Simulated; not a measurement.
The gradient vanishes at this geometry of C2H3N, reached from a start meant as acetonitrile (point group C3v).

```xyz
6

C     -0.4810     0.0015    -0.0084
C      2.1128    -0.0065     0.0369
N      0.9358    -0.0028     0.0164
H     -0.8460    -0.7623    -0.7086
H     -0.8742    -0.2157     0.9942
H     -0.8474     0.9858    -0.3304
```
Charge 0, spin multiplicity 1.

Question: Minimum or saddle, according to PBE-D3(BJ)/def2-TZVP, restricted?

Answer: Minimum. The structure is methyl isocyanide (CH3NC), not acetonitrile: the start had the nitrile C and N exchanged. Modes (cm⁻¹): 274, 274, 948, 1101, 1101, 1398 (the lowest ones). The finite-difference Hessian keeps the D3 coordination weights fixed. Another start of this set ends 24.9 kcal/mol lower at this level (the intended structure, SMILES CC#N; C3v).
